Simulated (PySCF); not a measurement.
Core-level binding energies of `CSC1CC1`

C4H8S.
Bonds: C1–S2, S2–C3, C3–C4, C4–C5, C3–C5. Hydrogens: H6, H7, H8 on C1; H9 on C3; H10, H11 on C4; H12, H13 on C5.

The calculation used delta-SCF UKS SCAN, pcX-2 on the ionised atom, pcseg-1 elsewhere, spin-free X2C (PySCF 2.14.0). Vertical ΔSCF values, vacuum level as zero.

Problem. List the computed XPS lines with their assignment.

Solution. 
| atom(s) | bonded to | level | binding energy (eV) | above the level's lowest (eV) | count |
| --- | --- | --- | --- | --- | --- |
| C4/C5 | 2 C and 2 H | C 1s | 290.77 | 0.00 | 2 |
| C1 | S and 3 H | C 1s | 291.07 | +0.30 | 1 |
| C3 | S, 2 C and H | C 1s | 291.08 | +0.31 | 1 |
| S2 | 2 C | S 1s | 2476.81 | 0.00 | 1 |

The listed C 1s values span 0.31 eV, from C4/C5 (bonded to 2 C and 2 H) to C3 (bonded to S, 2 C and H). The widest gap between neighbouring values is 0.30 eV, between 290.77 and 291.07 eV. The values 291.07 and 291.08 eV lie too close for their order to be trusted.

Problem. Which photon energy gives electrons from C 1s of C3 a kinetic energy of 200 eV, and what is their de Broglie wavelength?

Solution. hν = 291.08 + 200 = 491.08 eV, recoil neglected; λ = 12.264 Å/√(E/eV) = 0.87 Å.

Problem. Which photon wavelength matches the C 1s of C3 threshold?

Solution. λ = hc/E = 12398.42 eV Å / 291.08 eV = 42.595 Å.

One atom of each set of topologically equivalent atoms was ionised and stands for the set; in this conformer not all members are related by symmetry, and their own values weren't computed. Not every level is listed. One conformer (not necessarily the lowest) at the PBE0-D3(BJ)/def2-SVP geometry, without solvent, vibrations or thermal averaging.

Conformer computed: `[CH3:1][S:2][CH:3]1[CH2:4][CH2:5]1`: C1–S2–C3–C4 145°.

The PySCF run behind this (13 atoms in its input) took 34 s of wall time on one thread of Arm Neoverse V1, with a peak memory of 0.53 GiB. The host was shared with other jobs.
